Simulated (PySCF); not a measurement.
# PO2 (phosphorus dioxide): USVWN5/STO-6G

Aim: the energy change on altering one bond length of PO2 (phosphorus dioxide) at USVWN5/STO-6G, from 2 runs. 

Program for the calculation: PySCF 2.14.0.

21 further runs of the same task are left out: 8 that didn't finish, 13 set aside as unsound or not needed.

### Step 1. The structure to begin with

The species is PO2 (3 atoms), meant as a doublet with charge 0. As SMILES, `[O]P=O`. The shape is that of a GFN2-xTB optimisation.

Bond lengths: O1–P2 1.464 Å, P2–O3 1.464 Å. Angles: O1–P2–O3 123.4°.

### Step 2. A single-point energy at USVWN5/STO-6G

File run.py:

```python
from pyscf import gto, dft

molecule = gto.Mole()
molecule.atom = '''
O    0.331710   1.226310   0.317670
P   -0.403940   0.077030  -0.212130
O    0.072230  -1.303340  -0.105540
'''
molecule.basis = 'sto-6g'
molecule.verbose = 3
molecule.spin = 1
molecule.max_memory = 1860
molecule.charge = 0
molecule.build()

mf = dft.UKS(molecule)
mf.xc = 'svwn'
mf.grids.level = 5
mf.conv_tol = 1e-10
mf.kernel()
if not mf.converged:
    mf = mf.newton().run(mf.mo_coeff, mf.mo_occ)

e_final = mf.e_tot
print('E(%s) = %.9f' % ('SVWN5', e_final))
```

Started as:

```sh
$ OMP_NUM_THREADS=1 python run.py
```

The program printed:

```text
converged SCF energy = -487.429790845158  <S^2> = 0.75087329  2S+1 = 2.0008731
E(SVWN5) = -487.429790845
```

Wall time 2.8 s (1 thread of Arm Neoverse V1, shared host); peak memory 0.14 GiB.

### Step 3. The distorted shape

File input.py:

```python
from pyscf import gto, dft

system = gto.Mole()
system.atom = '''
O       -0.239704       2.882783       0.189760
P       -0.975354       1.733503      -0.340040
O        0.072230      -1.303340      -0.105540
'''
system.basis = 'sto-6g'
system.max_memory = 1860
system.verbose = 3
system.spin = 1
system.build()

mf = dft.UKS(system)
mf.xc = 'svwn'
mf.grids.level = 5
mf.conv_tol = 1e-10
mf.kernel()
if not mf.converged:
    mf = mf.newton().run(mf.mo_coeff, mf.mo_occ)

etot = mf.e_tot
print(f'total energy: {etot:.8f} hartree')
```

Started as:

```sh
$ OMP_NUM_THREADS=1 python input.py
```

The program printed:

```text
WARN: HOMO 0.213317729877892 >= LUMO 0.213392507316023

WARN: HOMO 0.506846172890007 >= LUMO 0.506892223513476

WARN: HOMO 0.513614633549097 >= LUMO 0.513640826589682

WARN: HOMO 1.4032388860977 >= LUMO 1.40400036136355

WARN: HOMO 0.670639557587299 >= LUMO 0.670650276498033

WARN: HOMO 0.665377926047981 >= LUMO 0.665387409296005

WARN: HOMO 1.40502346858252 >= LUMO 1.40583640565677

WARN: HOMO 0.663292163241663 >= LUMO 0.663305842395948

SCF not converged.
SCF energy = -480.722112451073 after 50 cycles  <S^2> = 0.75000085  2S+1 = 2.0000009

WARN: HOMO 0.659056635056355 >= LUMO 0.659067377372729

converged SCF energy = -487.285508222  <S^2> = 1.5457307  2S+1 = 2.6800975
total energy: -487.28550822 hartree
```

It took 50 s on 1 thread of Arm Neoverse V1, shared host; peak memory 0.16 GiB.

### Step 4. Results

At USVWN5/STO-6G:

| quantity | value |
| --- | --- |
| first shape: total energy | -487.42979 Eh |
| first shape: dipole moment | 0.91 D |
| first shape: HOMO energy (highest over α and β) | -2.31 eV |
| first shape: LUMO energy (lowest over α and β) | -1.25 eV |
| first shape: ⟨S²⟩ | 0.751 |
| distorted shape: total energy | -487.28551 Eh |
| distorted shape: dipole moment | 1.22 D |
| distorted shape: HOMO energy (highest over α and β) | -0.16 eV |
| distorted shape: LUMO energy (lowest over α and β) | -0.06 eV |
| distorted shape: ⟨S²⟩ | 1.546 |
| energy change with the P2–O3 bond stretched from 1.464 to 3.221 Å | 3.926 eV |

With the P2–O3 bond stretched from 1.464 to 3.221 Å the energy rises by 3.93 eV (379 kJ/mol). The first shape isn't relaxed at this level, so the change isn't measured from a minimum. The minimal basis adds a large error of its own. ⟨S²⟩ (distorted shape) is 1.55 where a pure doublet has 0.75: the reference is spin-contaminated. Mulliken charges (distorted shape) run from -0.29 on O1 to +0.39 on P2.
